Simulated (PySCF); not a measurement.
# TDDFT excited states: C5H7N

C₅H₇N.
SMILES: `[H]/N=C\[C@]12C[C@H]1C2`

The calculation used TDDFT B3LYP/def2-SVPD, vertical, gas phase, core orbitals frozen in the response in PySCF 2.14.0, density-fitted response routines. The structure is a single PBE0-D3(BJ)/def2-SVP conformer in the gas phase; no vibrational or solvent corrections. Torsions of this conformer, `[H]/[N:2]=[CH:3]\[C@:4]12[CH2:5][C@H:6]1[CH2:7]2`: N2–C3–C4–C5 -175°.

```
state  E (eV)  λ (nm)  ν̃ (cm⁻¹)       f  |μ| (D)  main configurations (H = HOMO, L = LUMO)
   S1    5.23   236.9      42210  0.0035     0.42                    H-1→L (86%), H→L (12%)
   S2    6.04   205.3      48720   0.294     3.59                    H→L (82%), H-1→L (12%)
   S3    6.64   186.6      53580   0.029     1.07                               H→L+1 (98%)
   S4    6.96   178.2      56120  0.0047     0.42                               H→L+2 (97%)
   S5    7.05   175.7      56900  0.0071     0.51                             H-1→L+1 (88%)
   S6    7.20   172.3      58050  0.0062     0.48                               H→L+3 (95%)
   S7    7.33   169.1      59150   0.024     0.92                             H-1→L+2 (91%)
   S8    7.42   167.1      59860   0.031     1.05                  H-2→L (83%), H-3→L (11%)
   S9    7.50   165.4      60460   0.014     0.70                               H→L+4 (97%)
  S10    7.63   162.4      61580   0.014     0.71                             H-1→L+3 (96%)
```

Triplets (Tamm–Dancoff): T1 4.36 eV, H→L (85%); T2 4.48 eV, H-1→L (91%); T3 6.20 eV, H-3→L (42%), H-2→L (20%); T4 6.56 eV, H→L+1 (88%).

The lowest singlet comes at 237 nm (505 kJ/mol) in the ultraviolet; it is very weak; its leading configuration is HOMO-1→LUMO (86%). The strongest level in the table is S2 at 6.04 eV (205 nm, f = 0.294). Löwdin shares by element: HOMO carbon 53% or more, nitrogen 21% (atoms not listed hold the other 27%); LUMO carbon 50% or more, nitrogen 33% (atoms not listed hold the other 17%). Of the 10 states listed, 6 reach f = 0.01 and none stays under 0.0005. The oscillator strengths of these states sum to 0.428; summed over the whole spectrum of an exact calculation they would give the number of electrons, 44 (Thomas–Reiche–Kuhn). The listed states span 2.40 eV, and the widest gap between neighbours is 0.81 eV (S1 to S2). All these states lie below the vertical ionisation energy of 9.18 eV (ΔSCF). Only the lowest 10 singlets were computed, as vertical energies without vibronic structure.

On one thread, Arm Neoverse V2, shared host, this took 58 s.
